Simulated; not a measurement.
Reactions of C$_{7}$H$_{8}$ (`C1=CC=CCC=C1`).

Computed with an electronic-structure code on PBE0-D4/def2-TZVP structures; ΔE is electronic, products minus reactants. CCSD(T)/CBS is the MP2 limit (def2-TZVPP, def2-QZVPP) plus CCSD(T) − MP2 in def2-TZVPP, frozen cores. This one scheme is used for every species, atoms too. DFT in def2-TZVPP. Open shells (•) are unrestricted, without spin–orbit coupling. Spin–orbit coupling would lower the free atoms: a little for C.

| reaction | CCSD(T)/CBS(def2) (kcal/mol) |
| --- | --- |
| `C1=CC=CCC=C1` → `CC=C1C=CC=C1` | -0.3 |
| `C1=CC=CCC=C1` → 7 C• + 8 H• | ? |
| `C1=CC=CCC=C1` → `Cc1ccccc1` | -32.3 |
| `C1=CC=CCC=C1` → `C1=C[C@H]2C=C[C@@H]1C2` | 13.0 |
| `C1=CC=CCC=C1` → `C1=CC2(C=C1)CC2` | ? |
| `C1=CC=CCC=C1` → `C1[C@H]2[C@@H]3[C@H]2[C@@H]2[C@H]1[C@H]32` | 36.1 |

Problem. Fill in the missing values. (Estimate.)

Solution. Computed: `C1=CC=CCC=C1` → 7 C• + 8 H•: +1628.1 kcal/mol; `C1=CC=CCC=C1` → `C1=CC2(C=C1)CC2`: +10.8 kcal/mol.

Largest T1 diagnostic: 0.011, for `CC=C1C=CC=C1`.

Wall-clock times of runs on species here: PBE0-D4/def2-TZVP vibrational analysis (6 runs), 95 s to 3.8 min each. They ran on one NVIDIA H100 GPU, with 2 threads of AMD EPYC 7R13. Shared hosts and GPUs; development build.
